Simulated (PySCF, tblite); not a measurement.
# C2H4O2: protonation, NMR shifts, electronic excitations, part 2 of 3

tblite 0.8.0 and PySCF 2.14.0. Atoms count from 0. The steps go on from the part before.

## 9. Optimising the geometry at PBE0-D3(BJ)/def2-SVP

This step treats C2H5O2+, `CC(O)=[OH+]`.

The job: settings as JSON, then the geometry in Å.

```
{"job": {"xc": "PBE0", "basis": "def2-SVP", "d3": "d3bj", "grid": 1, "kind": "geom"}, "charge": 1, "multiplicity": 1}
C     -0.804832    -0.256827    -0.453461
C      0.488348     0.060661     0.158010
O      1.244646     1.022864    -0.230494
O      0.891918    -0.663552     1.116796
H     -1.497890    -0.636559     0.298096
H     -1.241573     0.586238    -0.984890
H     -0.667210    -1.075859    -1.168628
H      1.769764    -0.444540     1.494814
H      0.939426     1.582403    -0.968270
```

Log:

```text
step   0  E = -228.98614961  max force = 0.011257
step   1  E = -228.98702259  max force = 0.004830
step   2  E = -228.98707875  max force = 0.002413
step   3  E = -228.98710060  max force = 0.001687
step   4  E = -228.98711699  max force = 0.000847
step   5  E = -228.98711959  max force = 0.000090
optimisation converged
```

Wall time 7.9 s (1 thread of Arm Neoverse V2, shared host).

The steps of the relaxation:

```csv
step,energy from step 0 (eV),largest force component (eV/Å)
0,0.0000,0.5789
1,-0.0238,0.2484
2,-0.0253,0.1241
3,-0.0259,0.0867
4,-0.0263,0.0436
5,-0.0264,0.0046
```

Close pairs (by a distance rule), those that changed most:

```csv
bond,before (Å),after (Å),change (Å)
C0–H5,1.088,1.099,+0.011
C0–H6,1.096,1.106,+0.010
C0–H4,1.091,1.097,+0.007
C1–O2,1.284,1.279,-0.005
C0–C1,1.465,1.469,+0.004
C1–O3,1.268,1.270,+0.003
O3–H7,0.981,0.979,-0.001
O2–H8,0.975,0.974,-0.001
```

The end geometry stands in the next job.

```csv
at the end point,value
point group (found at 0.08 Å tolerance),C1
"rotational constants (GHz, main isotopes)","11.084, 9.250, 5.207"
```

## 10. Harmonic vibrations (C₂H₅O₂+): PBE0-D3(BJ)/def2-SVP

The job: settings as JSON, then the geometry in Å.

```
{"job": {"xc": "PBE0", "basis": "def2-SVP", "d3": "d3bj", "grid": 2, "kind": "hessian"}, "charge": 1, "multiplicity": 1}
C     -0.832182    -0.214702    -0.429793
C      0.480127     0.063765     0.169761
O      1.374368     0.808452    -0.361334
O      0.773573    -0.488039     1.275483
H     -1.546111    -0.516020     0.347259
H     -1.209273     0.646824    -0.998239
H     -0.709521    -1.065287    -1.126122
H      1.675527    -0.278085     1.593199
H      1.115869     1.217115    -1.206831
```

Log:

```text
coarse grid: 7448 points
cycle   1  E = -228.8428740747  dE =  9.662e-01  |g| = 7.296e-01  |ddm| = 2.922e+00
cycle   2  E = -228.7382958509  dE =  1.046e-01  |g| = 1.065e+00  |ddm| = 1.220e+00
cycle   3  E = -228.9451266711  dE = -2.068e-01  |g| = 7.709e-02  |ddm| = 7.368e-01
cycle   4  E = -228.9461408485  dE = -1.014e-03  |g| = 3.605e-02  |ddm| = 7.983e-02
cycle   5  E = -228.9463928239  dE = -2.520e-04  |g| = 1.118e-02  |ddm| = 3.204e-02
cycle   6  E = -228.9464138844  dE = -2.106e-05  |g| = 3.796e-03  |ddm| = 1.056e-02
cycle   7  E = -228.9464168438  dE = -2.959e-06  |g| = 3.292e-04  |ddm| = 2.825e-03
final grid: 71696 points
cycle   8  E = -228.9871270177  dE = -1.334e-05  |g| = 8.157e-03  |ddm| = 1.662e-02
cycle   9  E = -228.9871132099  dE =  1.381e-05  |g| = 1.181e-02  |ddm| = 1.352e-02
cycle  10  E = -228.9871402980  dE = -2.709e-05  |g| = 6.270e-04  |ddm| = 7.923e-03
cycle  11  E = -228.9871403824  dE = -8.444e-08  |g| = 6.981e-05  |ddm| = 5.124e-04
cycle  12  E = -228.9871403836  dE = -1.214e-09  |g| = 2.138e-05  |ddm| = 8.003e-05
cycle  13  E = -228.9871403837  dE = -9.021e-11  |g| = 8.704e-06  |ddm| = 2.320e-05
converged SCF energy = -228.9871403837

mode    cm-1
  1      50.4
  2     441.3
  3     547.9
  4     578.3
  5     642.6
  6     767.4
  7     926.2
  8    1019.7
  9    1047.1
 10    1169.5
 11    1204.7
 12    1363.8
 13    1397.9
 14    1440.9
 15    1611.8
 16    1710.6
 17    3056.0
 18    3160.0
 19    3216.9
 20    3695.8
 21    3763.7
ZPE 196.263  H(298)-E 211.092  G(298)-E 125.366 kJ/mol  S 287.53 J/(mol K)
```

It took 44 s on 1 thread of Arm Neoverse V2, shared host; peak memory 1.2 GiB.

Zero-point energy 196.26 kJ/mol (xTB gave 183.74).

## 11. Single point (C₂H₅O₂+): wB97X-D3(BJ)/def2-TZVP

Geometry: PBE0-D3(BJ)/def2-SVP.

Settings changed since step 10:

```diff
@@ -1,2 +1,2 @@
-{"job": {"xc": "PBE0", "basis": "def2-SVP", "d3": "d3bj", "grid": 2, "kind": "hessian"}, "charge": 1, "multiplicity": 1}
+{"job": {"kind": "sp", "xc": "wB97X", "basis": "def2-TZVP", "d3": "d3bj", "grid": 2}, "charge": 1, "multiplicity": 1}
 C     -0.832182    -0.214702    -0.429793
```

Log:

```text
coarse grid: 7448 points
cycle   1  E = -229.4431564252  dE =  1.123e+00  |g| = 7.740e-01  |ddm| = 2.077e+00
cycle   2  E = -229.4620533439  dE = -1.890e-02  |g| = 7.972e-01  |ddm| = 7.587e-01
cycle   3  E = -229.5650487377  dE = -1.030e-01  |g| = 5.998e-02  |ddm| = 3.381e-01
cycle   4  E = -229.5656797378  dE = -6.310e-04  |g| = 2.137e-02  |ddm| = 5.403e-02
cycle   5  E = -229.5657672789  dE = -8.754e-05  |g| = 6.005e-03  |ddm| = 2.154e-02
cycle   6  E = -229.5657748011  dE = -7.522e-06  |g| = 2.376e-03  |ddm| = 6.404e-03
final grid: 71696 points
cycle   7  E = -229.5620007510  dE = -3.669e-05  |g| = 4.753e-03  |ddm| = 2.229e-02
cycle   8  E = -229.5620005287  dE =  2.223e-07  |g| = 4.898e-03  |ddm| = 4.022e-03
cycle   9  E = -229.5620042998  dE = -3.771e-06  |g| = 4.018e-04  |ddm| = 2.174e-03
cycle  10  E = -229.5620043257  dE = -2.584e-08  |g| = 2.057e-04  |ddm| = 3.145e-04
cycle  11  E = -229.5620043338  dE = -8.111e-09  |g| = 4.826e-05  |ddm| = 1.136e-04
converged SCF energy = -229.5620043338
```

Run time: 3.1 s. Hardware: 1 thread of Arm Neoverse V2, shared host; peak memory 0.57 GiB.

## 12. Single point (C₂H₄O₂): wB97X-D3(BJ)/def2-TZVP in methanol

Geometry: PBE0-D3(BJ)/def2-SVP.

The job: settings as JSON, then the geometry in Å.

```
{"job": {"kind": "sp", "xc": "wB97X", "basis": "def2-TZVP", "d3": "d3bj", "grid": 2, "solvent": "methanol"}, "charge": 0, "multiplicity": 1}
C     -0.821390    -0.129540    -0.484178
C      0.436512     0.348792     0.175910
O      0.855427     1.475099     0.159176
O      1.071504    -0.646351     0.815319
H     -1.507823    -0.535423     0.273426
H     -1.296358     0.701022    -1.017018
H     -0.589414    -0.946645    -1.182337
H      1.863422    -0.250758     1.210999
```

Log:

```text
final grid: 66320 points
cycle   1  E = -229.2570353883  dE = -8.824e-04  |g| = 2.939e-02  |ddm| = 1.363e-01
cycle   2  E = -229.2570548397  dE = -1.945e-05  |g| = 3.254e-02  |ddm| = 3.804e-02
cycle   3  E = -229.2572276585  dE = -1.728e-04  |g| = 4.107e-03  |ddm| = 1.807e-02
cycle   4  E = -229.2572342695  dE = -6.611e-06  |g| = 1.814e-03  |ddm| = 8.490e-03
cycle   5  E = -229.2572351469  dE = -8.773e-07  |g| = 5.804e-04  |ddm| = 2.630e-03
cycle   6  E = -229.2572352336  dE = -8.674e-08  |g| = 1.373e-04  |ddm| = 7.809e-04
cycle   7  E = -229.2572352431  dE = -9.457e-09  |g| = 4.974e-05  |ddm| = 3.432e-04
converged SCF energy = -229.2572352431
```

Run time: 2.7 s. Hardware: 1 thread of Arm Neoverse V2, shared host; peak memory 0.6 GiB.

## 13. Single point (C₂H₅O₂+): wB97X-D3(BJ)/def2-TZVP in methanol

Geometry: PBE0-D3(BJ)/def2-SVP.

The job: settings as JSON, then the geometry in Å.

```
{"job": {"kind": "sp", "xc": "wB97X", "basis": "def2-TZVP", "d3": "d3bj", "grid": 2, "solvent": "methanol"}, "charge": 1, "multiplicity": 1}
C     -0.832182    -0.214702    -0.429793
C      0.480127     0.063765     0.169761
O      1.374368     0.808452    -0.361334
O      0.773573    -0.488039     1.275483
H     -1.546111    -0.516020     0.347259
H     -1.209273     0.646824    -0.998239
H     -0.709521    -1.065287    -1.126122
H      1.675527    -0.278085     1.593199
H      1.115869     1.217115    -1.206831
```

Log:

```text
final grid: 71696 points
cycle   1  E = -229.6686496779  dE = -8.787e-04  |g| = 1.984e-02  |ddm| = 1.270e-01
cycle   2  E = -229.6686998702  dE = -5.019e-05  |g| = 1.784e-02  |ddm| = 3.259e-02
cycle   3  E = -229.6687520029  dE = -5.213e-05  |g| = 2.889e-03  |ddm| = 9.052e-03
cycle   4  E = -229.6687547073  dE = -2.704e-06  |g| = 9.258e-04  |ddm| = 5.437e-03
cycle   5  E = -229.6687549877  dE = -2.803e-07  |g| = 4.909e-04  |ddm| = 1.817e-03
cycle   6  E = -229.6687550316  dE = -4.396e-08  |g| = 8.062e-05  |ddm| = 3.345e-04
cycle   7  E = -229.6687550339  dE = -2.264e-09  |g| = 3.097e-05  |ddm| = 1.271e-04
converged SCF energy = -229.6687550339
```

Run time: 3.3 s. Hardware: 1 thread of Arm Neoverse V2, shared host; peak memory 0.61 GiB.

## 14. Protonation: wB97X-D3(BJ)/def2-TZVP

This step combines the energies above: geometries from PBE0-D3(BJ)/def2-SVP, zero-point and thermal terms from PBE0-D3(BJ)/def2-SVP.

The job: settings as JSON, then the geometry in Å.

```
{"job": {"kind": "pa", "geom": {"xc": "PBE0", "basis": "def2-SVP", "d3": "d3bj", "grid": 1}, "hess": 1, "level": {"xc": "wB97X", "basis": "def2-TZVP", "d3": "d3bj", "solvents": ["methanol"]}}, "charge": 0, "multiplicity": 1}
C     -0.821390    -0.129540    -0.484178
C      0.436512     0.348792     0.175910
O      0.855427     1.475099     0.159176
O      1.071504    -0.646351     0.815319
H     -1.507823    -0.535423     0.273426
H     -1.296358     0.701022    -1.017018
H     -0.589414    -0.946645    -1.182337
H      1.863422    -0.250758     1.210999
```

Output (the driver's rows laid out field by field):

```text
protonation site by site, wB97X-D3(BJ)/def2-TZVP // PBE0-D3(BJ)/def2-SVP

row 1
  formula                 C2H5O2
  charge                  1
  multiplicity            1
  smiles                  CC(O)=[OH+]
  kept                    yes
  pieces                  1
  point_group             C1
  atom                    2
  element                 O
  electronic              827.61
  enthalpy                800.78
  free_energy             769.21
  solution                methanol 1022.05
  share_gas               1.0
  share_solution          methanol 1.0
```

It took 1.9 min on 1 thread of Arm Neoverse V2, shared host; peak memory 0.61 GiB.

Energy given off on adding a proton (kJ/mol, gas phase, 298 K for the thermal columns):

| site | product | electronic | enthalpy | free energy |
| --- | --- | --- | --- | --- |
| O2 | CC(O)=[OH+] | 827.6 | 800.8 | 769.2 |

Free energies in a continuum (kJ/mol, same sign; the bare proton is left unsolvated, so these are no solution acidities or basicities): methanol: O2 1022.0.

## 15. NMR shifts: GIAO PBE0/pcSseg-1

The job: settings as JSON, then the geometry in Å.

```
{"job": {"kind": "nmr", "xc": "PBE0", "basis": "pcSseg-1", "pop": false}, "charge": 0, "multiplicity": 1}
C     -0.821390    -0.129540    -0.484178
C      0.436512     0.348792     0.175910
O      0.855427     1.475099     0.159176
O      1.071504    -0.646351     0.815319
H     -1.507823    -0.535423     0.273426
H     -1.296358     0.701022    -1.017018
H     -0.589414    -0.946645    -1.182337
H      1.863422    -0.250758     1.210999
```

With the program's defaults for keys left out, this is: GIAO PBE0/pcSseg-1 NMR shielding, non-relativistic, gas phase.

Log:

```text
coarse grid: 6824 points
cycle   1  E = -228.6225641207  dE =  6.130e-01  |g| = 8.976e-01  |ddm| = 2.376e+00
cycle   2  E = -228.3287988335  dE =  2.938e-01  |g| = 1.556e+00  |ddm| = 1.525e+00
cycle   3  E = -228.7576501126  dE = -4.289e-01  |g| = 2.709e-01  |ddm| = 1.104e+00
cycle   4  E = -228.7707670882  dE = -1.312e-02  |g| = 6.550e-02  |ddm| = 1.869e-01
cycle   5  E = -228.7714060594  dE = -6.390e-04  |g| = 2.003e-02  |ddm| = 4.201e-02
cycle   6  E = -228.7714951106  dE = -8.905e-05  |g| = 3.578e-03  |ddm| = 1.454e-02
cycle   7  E = -228.7714975905  dE = -2.480e-06  |g| = 8.469e-04  |ddm| = 2.409e-03
final grid: 66320 points
cycle   8  E = -228.8153669630  dE = -4.326e-06  |g| = 1.163e-02  |ddm| = 1.425e-02
cycle   9  E = -228.8153225035  dE =  4.446e-05  |g| = 1.953e-02  |ddm| = 1.728e-02
cycle  10  E = -228.8153902523  dE = -6.775e-05  |g| = 2.402e-03  |ddm| = 1.158e-02
cycle  11  E = -228.8153912996  dE = -1.047e-06  |g| = 2.427e-04  |ddm| = 1.406e-03
cycle  12  E = -228.8153913083  dE = -8.727e-09  |g| = 9.113e-05  |ddm| = 1.632e-04
cycle  13  E = -228.8153913102  dE = -1.873e-09  |g| = 7.826e-06  |ddm| = 6.728e-05
cycle  14  E = -228.8153913102  dE = -1.478e-11  |g| = 1.311e-06  |ddm| = 6.748e-06
converged SCF energy = -228.8153913102

GIAO shielding tensors (ppm)
atom      isotropic    diamagn.    paramagn.     s11        s22        s33       span
  0 C      164.311     249.076     -84.765    144.796    156.433    191.704     46.908
  1 C       11.065     248.954    -237.889    -93.641     47.797     79.040    172.682
  2 O     -119.460     401.509    -520.969   -372.928   -224.304    238.853    611.781
  3 O      119.507     392.608    -273.101    -37.290    138.536    257.275    294.566
  4 H       29.102      28.465       0.637     25.788     27.767     33.752      7.964
  5 H       29.596      28.801       0.795     25.685     28.170     34.932      9.248
  6 H       29.126      28.509       0.617     25.735     27.879     33.763      8.028
  7 H       25.722      31.078      -5.356     20.475     23.232     33.460     12.985
```

Run time: 2.5 s. Hardware: 1 thread of Arm Neoverse V2, shared host; peak memory 0.43 GiB.

Shifts follow as δ = σ(reference) − σ, with reference shieldings (ppm) from runs at the same level and on the same kind of geometry: 1H TMS 31.27, 13C TMS 184.4, 17O H2O 334.6. The references are single molecules in the gas phase, so shifts against H2O, NH3, PH3, H3PO4 or CFCl3 are not on the usual liquid scales and can be off by tens of ppm. Atoms listed in one row are averaged.

```csv
atoms,environment,σ (ppm),δ (ppm),δ scaled to CDCl3
C1,carboxylic acid carbon,11.1,173.3,167.8
C0,methyl carbon α to a carbonyl,164.3,20.1,19.0
H7,hydrogen on an acid hydroxyl oxygen,25.72,5.54,–
"H4, H5, H6",hydrogen on a methyl carbon α to a carbonyl,29.27,1.99,2.10
O2,carbonyl oxygen,-119.5,454.0,–
O3,acid hydroxyl oxygen,119.5,215.1,–
```

The scaled column applies a straight-line fit of computed shieldings to shifts measured in CDCl3 (root-mean-square error 0.21 ppm for H, 2.0 ppm for C).

## 16. Electronic excitations: TDDFT CAM-B3LYP/def2-SVPD

Settings changed since step 15:

```diff
@@ -1,2 +1,2 @@
-{"job": {"kind": "nmr", "xc": "PBE0", "basis": "pcSseg-1", "pop": false}, "charge": 0, "multiplicity": 1}
+{"job": {"kind": "uv", "xc": "CAM-B3LYP", "basis": "def2-SVPD", "nstates": 6, "ntriplets": 0}, "charge": 0, "multiplicity": 1}
 C     -0.821390    -0.129540    -0.484178
```

Method: TDDFT CAM-B3LYP/def2-SVPD, vertical, gas phase, core orbitals frozen in the response.

Log:

```text
coarse grid: 6824 points
cycle   1  E = -228.6321612882  dE =  6.359e-01  |g| = 9.071e-01  |ddm| = 3.438e+00
cycle   2  E = -228.4627008869  dE =  1.695e-01  |g| = 1.361e+00  |ddm| = 2.052e+00
cycle   3  E = -228.7887075806  dE = -3.260e-01  |g| = 1.659e-01  |ddm| = 1.333e+00
cycle   4  E = -228.7932348365  dE = -4.527e-03  |g| = 6.042e-02  |ddm| = 1.676e-01
cycle   5  E = -228.7938720238  dE = -6.372e-04  |g| = 1.125e-02  |ddm| = 5.762e-02
cycle   6  E = -228.7939005198  dE = -2.850e-05  |g| = 3.333e-03  |ddm| = 1.662e-02
cycle   7  E = -228.7939034524  dE = -2.933e-06  |g| = 7.589e-04  |ddm| = 6.211e-03
final grid: 66320 points
cycle   8  E = -228.8451329516  dE = -1.751e-05  |g| = 3.169e-03  |ddm| = 3.411e-02
cycle   9  E = -228.8451316149  dE =  1.337e-06  |g| = 4.307e-03  |ddm| = 7.628e-03
cycle  10  E = -228.8451351013  dE = -3.486e-06  |g| = 5.927e-04  |ddm| = 3.784e-03
cycle  11  E = -228.8451351699  dE = -6.861e-08  |g| = 1.622e-04  |ddm| = 7.055e-04
cycle  12  E = -228.8451351751  dE = -5.209e-09  |g| = 7.071e-05  |ddm| = 2.654e-04
cycle  13  E = -228.8451351761  dE = -9.854e-10  |g| = 1.107e-05  |ddm| = 7.874e-05
converged SCF energy = -228.8451351761

Static polarisability (au): isotropic 33.504, principal 26.321 36.045 38.145

Singlet excitations
state   eV       nm        f      main configurations
  1   5.9293    209.1   0.00041   H->L+1 0.96
  2   7.5975    163.2   0.05284   H->L 0.90
  3   8.4956    145.9   0.07877   H-1->L+1 0.46, H->L+2 0.40
  4   8.5198    145.5   0.00272   H-1->L 0.87
  5   8.9934    137.9   0.11568   H->L+2 0.43, H-1->L+1 0.42
  6   9.4810    130.8   0.00002   H-3->L+1 0.89
```

Wall time 4.8 s (1 thread of Arm Neoverse V2, shared host); peak memory 0.52 GiB.

The orbitals next to the gap, with their largest atomic shares:

```csv
orbital,eV,atoms
HOMO−3,-12.97,"O3 36 %, O2 20 %, C0 17 %"
HOMO−2,-12.77,"C0 34 %, O3 19 %, H4 14 %"
HOMO−1,-11.00,"O2 44 %, O3 39 %, C1 13 %"
HOMO,-9.78,"O2 68 %, O3 11 %, C1 9 %"
LUMO,1.02,"O3 27 %, C1 21 %, C0 16 %"
LUMO+1,1.19,"C1 38 %, O2 29 %, O3 12 %"
LUMO+2,1.87,"O3 25 %, C0 22 %, H6 11 %"
```

With each of the 6 states as a Gaussian band of 0.4 eV half-width at 1/e, the curve within the window shown has maxima at 163 nm (ε 2,200), 140 nm (ε 5,600) L/(mol cm). Beyond the last state computed it falls off for lack of states. The curve at chosen wavelengths:

(nm, ε (L/mol/cm)): (127, 98), (131, 1063), (135, 3734), (140, 5638), (144, 4981), (148, 3604), (152, 2037), (156, 1494), (161, 2041), (165, 2080), (169, 1445), (173, 707), (177, 255), (182, 50), (186, 11), (190, 4), (194, 4), (198, 8), (203, 13), (207, 16), (211, 16), (215, 14), (219, 11), (224, 6), (228, 4), (232, 2)

Ground-state properties from the same run:

| property | computed |
| --- | --- |
| dipole moment (D) | 1.83 |
| polarisability (Å³) | 4.96 |
| HOMO–LUMO gap (eV) | 10.80 |
| −ε(HOMO) (eV) | 9.78 |

(Continued in part 3 of 3.)
